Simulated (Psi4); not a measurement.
# O2F (SMILES [O]OF): UMN15/pcseg-2 (sweep point 10), part 2 of 2

Psi4 1.11. Earlier steps stand in the parts before.

## 3. The distorted shape, same level

Input file input.in:

```
memory 1600 MB

molecule {
  0 2
  O      1.362320    -0.682373     0.676366
  O      0.124690     0.486900     0.122000
  F     -1.074440    -0.194290    -0.613560
  symmetry c1
}

set {
  reference            uks
  puream               true
  scf_type             pk
  dft_radial_points    99
  dft_spherical_points 590
  maxiter              150
}

result, w = energy("mn15/pcseg-2", return_wfn=True)
```

Started as:

```sh
$ psi4 input.in input.out -n 1
```

input.out:

```text
Psi4 1.11 release

   => Loading Basis Set <=

    Name: PCSEG-2
    Role: ORBITAL
    Keyword: BASIS

         ---------------------------------------------------------
                                   SCF
                              UKS Reference
                        1 Threads,   1525 MiB Core
         ---------------------------------------------------------

  ==> Geometry <==

    Molecular point group: c1
    Full point group: Cs

    Geometry (in Angstrom), charge = 0, multiplicity = 2:

       Center              X                  Y                   Z               Mass
    ------------   -----------------  -----------------  -----------------  -----------------
         O            1.451122537083    -0.551172043339    -0.000000000000    15.994914619570
         O            0.099640714257     0.623453816224     0.000000000000    15.994914619570
         F           -1.305600559578    -0.060854629516    -0.000000000000    18.998403162730

  Running in c1 symmetry.

  Rotational constants: A =      1.81519  B =      0.24760  C =      0.21788 [cm^-1]
  Rotational constants: A =  54418.04180  B =   7422.83502  C =   6531.86318 [MHz]
  Nuclear repulsion =   56.898057474478222

  Charge       = 0
  Multiplicity = 2
  Electrons    = 25
  Nalpha       = 13
  Nbeta        = 12

  ==> Algorithm <==

  SCF Algorithm Type is PK.
  DIIS enabled.
  MOM disabled.
  Fractional occupation disabled.
  Guess Type is SAD.
  Energy threshold   = 1.00e-06
  Density threshold  = 1.00e-06
  Integral threshold = 1.00e-12

  ==> Primary Basis <==

  Basis Set: PCSEG-2
    Blend: PCSEG-2
    Number of shells: 30
    Number of basis functions: 90
    Number of Cartesian functions: 105
    Spherical Harmonics?: true
    Max angular momentum: 3

  ==> DFT Potential <==

   => LibXC <=

    Version 7.1.2

   => Composite Functional: MN15 <=

   MN15 Hybrid Meta-GGA Exchange-Correlation Functional

    Deriv               =              1
    GGA                 =           TRUE
    Meta                =           TRUE

    Exchange Hybrid     =           TRUE
    MP2 Hybrid          =          FALSE

   => Exchange Functionals <=

    1.0000   XC_HYB_MGGA_X_MN15

   => Exact (HF) Exchange <=

    0.4400               HF

   => Correlation Functionals <=

    1.0000   XC_MGGA_C_MN15

   => LibXC Density Thresholds  <==

    XC_MGGA_C_MN15:  1.00E-15
    XC_HYB_MGGA_X_MN15:  1.00E-15

   => Molecular Quadrature <=

    Radial Scheme          =       TREUTLER
    Pruning Scheme         =           NONE
    Nuclear Scheme         =       TREUTLER

    Blocking Scheme        =         OCTREE
    BS radius alpha        =              1
    Pruning alpha          =              1
    Radial Points          =             99
    Spherical Points       =            590
    Total Points           =         169038
    Total Blocks           =           1296
    Max Points             =            256
    Max Functions          =             89
    Weights Tolerance      =       1.00E-15

  ==> Integral Setup <==

  Using in-core PK algorithm.
   Calculation information:
      Number of atoms:                   3
      Number of AO shells:              30
      Number of primitives:             60
      Number of atomic orbitals:       105
      Number of basis functions:        90

      Integral cutoff                 1.00e-12
      Number of threads:                 1

  Performing in-core PK
  Using 16773120 doubles for integral storage.
  We computed 102773 shell quartets total.
  Whereas there are 108345 unique shell quartets.

  ==> DiskJK: Disk-Based J/K Matrices <==

    J tasked:                  Yes
    K tasked:                  Yes
    wK tasked:                  No
    Memory [MiB]:              500
    Schwarz Cutoff:          1E-12

  Cached 50.0% of DFT collocation blocks in 0.444 [GiB].

  Minimum eigenvalue in the overlap matrix is 8.5748850086E-03.
  Reciprocal condition number of the overlap matrix is 2.1283042079E-03.
    Using symmetric orthogonalization.

  ==> Pre-Iterations <==

  SCF Guess: Superposition of Atomic Densities via on-the-fly atomic UHF (no occupation information).

   -------------------------
    Irrep   Nso     Nmo
   -------------------------
     A         90      90
   -------------------------
    Total      90      90
   -------------------------

  ==> Iterations <==

                        Total Energy        Delta E     RMS |[F,P]|

   @UKS iter SAD:  -248.75470258311100   -2.48755e+02   0.00000e+00
   @UKS iter   1:  -249.58600287372673   -8.31300e-01   8.20063e-03 DIIS/ADIIS
   @UKS iter   2:  -245.61586314368503    3.97014e+00   2.86172e-02 DIIS/ADIIS
   @UKS iter   3:  -249.65835085993373   -4.04249e+00   7.35441e-03 DIIS/ADIIS
   @UKS iter   4:  -249.76984535394240   -1.11494e-01   3.72669e-03 DIIS/ADIIS
   @UKS iter   5:  -249.80952012613574   -3.96748e-02   9.97137e-04 DIIS/ADIIS
   @UKS iter   6:  -249.81286133549375   -3.34121e-03   1.04670e-03 DIIS/ADIIS
   @UKS iter   7:  -249.81916093665359   -6.29960e-03   5.51634e-04 DIIS/ADIIS
   @UKS iter   8:  -249.82349179797222   -4.33086e-03   1.96635e-04 DIIS/ADIIS
   @UKS iter   9:  -249.82546763934303   -1.97584e-03   1.61619e-04 DIIS/ADIIS
   @UKS iter  10:  -249.82646607462644   -9.98435e-04   1.83932e-04 DIIS/ADIIS
   @UKS iter  11:  -249.82608665271039    3.79422e-04   2.06701e-04 DIIS/ADIIS
   @UKS iter  12:  -249.82899565469009   -2.90900e-03   2.55452e-04 DIIS/ADIIS
   @UKS iter  13:  -249.83000489460971   -1.00924e-03   2.18591e-04 DIIS/ADIIS
   @UKS iter  14:  -249.82960729320467    3.97601e-04   1.17643e-04 DIIS/ADIIS
   @UKS iter  15:  -249.83107343457058   -1.46614e-03   3.21886e-05 DIIS
   @UKS iter  16:  -249.83110732583268   -3.38913e-05   2.20358e-05 DIIS
   @UKS iter  17:  -249.83113700926990   -2.96834e-05   6.62874e-06 DIIS
   @UKS iter  18:  -249.83113827536263   -1.26609e-06   5.88098e-06 DIIS
   @UKS iter  19:  -249.83114012852207   -1.85316e-06   1.73826e-06 DIIS
   @UKS iter  20:  -249.83114015056969   -2.20476e-08   1.80708e-06 DIIS
   @UKS iter  21:  -249.83114024135102   -9.07813e-08   7.16187e-07 DIIS
  Energy and wave function converged.

  ==> Post-Iterations <==

   Electrons on quadrature grid:
      Nalpha   =   12.9999999446 ; deviation = -5.538e-08
      Nbeta    =   11.9999998135 ; deviation = -1.865e-07
      Ntotal   =   24.9999997581 ; deviation = -2.419e-07

   @Spin Contamination Metric:   3.528678251E-01
   @S^2 Expected:                7.500000000E-01
   @S^2 Observed:                1.102867825E+00
   @S   Expected:                5.000000000E-01
   @S   Observed:                5.000000000E-01

    Orbital Energies [Eh]
    ---------------------

    Alpha Occupied:

       1A    -24.354813     2A    -19.033413     3A    -19.006162
       4A     -1.266385     5A     -1.102397     6A     -0.981446
       7A     -0.588672     8A     -0.554206     9A     -0.541473
      10A     -0.519303    11A     -0.483681    12A     -0.470516
      13A     -0.424575

    Alpha Virtual:

      14A     -0.166467    15A     -0.104569    16A      0.311864
      17A      0.330527    18A      0.337756    19A      0.341717
      20A      0.402348    21A      0.425586    22A      0.440299
      23A      0.521298    24A      0.536718    25A      0.582574
      26A      0.698778    27A      0.881692    28A      1.200628
      29A      1.237670    30A      1.327587    31A      1.347755
      32A      1.430364    33A      1.435155    34A      1.574880
      35A      1.671716    36A      1.686891    37A      1.820078
      38A      1.863903    39A      1.873214    40A      2.004595
      41A      2.010043    42A      2.051115    43A      2.110464
      44A      2.153106    45A      2.256245    46A      2.275517
      47A      2.488946    48A      2.673427    49A      2.804675
      50A      2.839775    51A      2.862757    52A      3.308404
      53A      3.520180    54A      3.564554    55A      3.599142
      56A      3.689298    57A      3.704761    58A      3.747069
      59A      3.774879    60A      3.847673    61A      3.849455
      62A      3.865278    63A      3.903132    64A      3.938451
      65A      4.128526    66A      4.193421    67A      4.331996
      68A      4.336859    69A      4.369323    70A      4.401339
      71A      4.440850    72A      4.698321    73A      4.857566
      74A      4.884731    75A      5.634867    76A      5.639654
      77A      5.733611    78A      5.744192    79A      5.780556
      80A      5.918609    81A      5.952172    82A      6.071323
      83A      6.081440    84A      6.657144    85A      6.787520
      86A      7.357300    87A      7.361166    88A      7.555300
      89A      7.571319    90A      8.305077

    Beta Occupied:

       1A    -24.354445     2A    -19.042866     3A    -18.980824
       4A     -1.269303     5A     -1.068785     6A     -0.942027
       7A     -0.580270     8A     -0.563251     9A     -0.546350
      10A     -0.470740    11A     -0.445081    12A     -0.420334

    Beta Virtual:

      13A     -0.159332    14A     -0.151900    15A     -0.102355
      16A      0.329475    17A      0.337998    18A      0.347899
      19A      0.363574    20A      0.408469    21A      0.443113
      22A      0.465157    23A      0.523978    24A      0.537578
      25A      0.583001    26A      0.709629    27A      0.882580
      28A      1.227482    29A      1.234484    30A      1.328921
      31A      1.366655    32A      1.495372    33A      1.498903
      34A      1.584640    35A      1.675338    36A      1.728606
      37A      1.823466    38A      1.868158    39A      1.878550
      40A      1.996820    41A      2.032638    42A      2.069488
      43A      2.145566    44A      2.209968    45A      2.264951
      46A      2.293832    47A      2.489191    48A      2.696165
      49A      2.805218    50A      2.831059    51A      2.884535
      52A      3.336912    53A      3.510598    54A      3.590503
      55A      3.610867    56A      3.711951    57A      3.715883
      58A      3.766439    59A      3.778775    60A      3.861756
      61A      3.931027    62A      3.933362    63A      3.952680
      64A      3.986327    65A      4.137812    66A      4.241802
      67A      4.331225    68A      4.335697    69A      4.376805
      70A      4.403347    71A      4.444483    72A      4.714425
      73A      4.862711    74A      4.868998    75A      5.627738
      76A      5.709500    77A      5.755138    78A      5.794436
      79A      5.861420    80A      5.934319    81A      5.966543
      82A      6.066932    83A      6.137383    84A      6.663479
      85A      6.779452    86A      7.354184    87A      7.357767
      88A      7.562862    89A      7.570162    90A      8.316165

    Final Occupation by Irrep:
              A
    DOCC [    12 ]
    SOCC [     1 ]
    NA   [    13 ]
    NB   [    12 ]

  @UKS Final Energy:  -249.83114024135102

   => Energetics <=

    Nuclear Repulsion Energy =             56.8980574744782217
    One-Electron Energy =                -458.9079134591836464
    Two-Electron Energy =                 167.7180273901665544
    DFT Exchange-Correlation Energy =     -15.5393116468121448
    Empirical Dispersion Energy =           0.0000000000000000
    VV10 Nonlocal Energy =                  0.0000000000000000
    Total Energy =                       -249.8311402413510223

  UHF NO Occupations:
  HONO-2 :   11  A 1.9958680
  HONO-1 :   12  A 1.8106095
  HONO-0 :   13  A 1.0000000
  LUNO+0 :   14  A 0.1893905
  LUNO+1 :   15  A 0.0041320
  LUNO+2 :   16  A 0.0004363
  LUNO+3 :   17  A 0.0002205

Computation Completed

Properties will be evaluated at   0.000000,   0.000000,   0.000000 [a0]

Properties computed using the SCF density matrix

 Multipole Moments:

 ------------------------------------------------------------------------------------
     Multipole            Electronic (a.u.)      Nuclear  (a.u.)        Total (a.u.)
 ------------------------------------------------------------------------------------

 L = 1.  Multiply by 2.5417464519 to convert [e a0] to [Debye]
 Dipole X            :         -0.9125814            1.2390953            0.3265139
 Dipole Y            :         -0.0221745            0.0577548            0.0355803
 Dipole Z            :          0.0000000            0.0000000            0.0000000
 Magnitude           :                                                    0.3284468

 ------------------------------------------------------------------------------------

	total time  =         29 seconds =       0.48 minutes

    Psi4 run time: 0:00:28.68
```

Run time: 30 s. Hardware: 1 thread of Intel Xeon Platinum 8488C (Sapphire Rapids), shared host; peak memory 0.8 GiB.

## 4. What came out

The summary covers parts 1 to 2.

At UMN15/pcseg-2 (sweep point 10):

| quantity | value |
| --- | --- |
| first shape: total energy | -249.95250 Eh |
| first shape: dipole moment | 1.53 D |
| first shape: HOMO energy (highest over α and β) | -10.52 eV |
| first shape: LUMO energy (lowest over α and β) | -3.64 eV |
| first shape: ⟨S²⟩ | 0.779 |
| distorted shape: total energy | -249.83114 Eh |
| distorted shape: dipole moment | 0.83 D |
| distorted shape: HOMO energy (highest over α and β) | -11.44 eV |
| distorted shape: LUMO energy (lowest over α and β) | -4.53 eV |
| distorted shape: ⟨S²⟩ | 1.103 |
| energy change with the O1–O2 bond stretched from 1.194 to 1.791 Å | 3.302 eV |

What this shows: With the O1–O2 bond stretched from 1.194 to 1.791 Å the energy rises by 3.30 eV (76 kcal/mol). The first shape isn't relaxed at this level, so the change isn't measured from a minimum. ⟨S²⟩ (distorted shape) is 1.10 where a pure doublet has 0.75: the reference is spin-contaminated.
